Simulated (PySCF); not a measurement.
Gas-phase reaction: 2 CH2Cl2 + 2 C4H6 (cyclic) → C2Cl4 + 2 C4H8 (isobutene)

Method: PySCF energies (xtb for GFN2) plus ideal-gas RRHO corrections (1 bar). 'Table' is the NASA 1993 thermochemical table (part measured, part estimated). † marks an energy on the PBE0/def2-TZVP geometry and frequencies; other levels use their own. 6-31G* has spherical d functions here. All species are closed-shell singlets. B3LYP is the form with VWN-RPA correlation. The harmonic model lacks anharmonicity and excited electronic states, which grow with temperature; levels with a mode under 35 cm⁻¹ are left out. Internal rotation in C4H8 (isobutene) is treated as a harmonic vibration of one conformer, which makes the entropy rough. Soft modes under 120 cm⁻¹ make the harmonic entropy rough for C2Cl4. The table's entry may be an old estimate for C4H6 (cyclic), C2Cl4 (not checked at source).

log10 K (1 bar standard state):

```csv
T (K),table,B3LYP/6-31G*,BLYP/def2-TZVP†,GFN2-xTB,HF/def2-TZVP†
1000,2.3,1.9,2.9,3.9,1.0
1200,0.9,0.6,1.5,2.4,-0.1
1600,-0.8,-1.0,-0.3,0.6,-1.5
1800,-1.4,-1.5,-0.9,0.0,-2.0
2500,-2.6,-2.6,-2.1,-1.3,-2.9
```
Ten kJ in ΔG° is worth 0.52 decades in K at 1000 K and 0.21 at 2500 K.
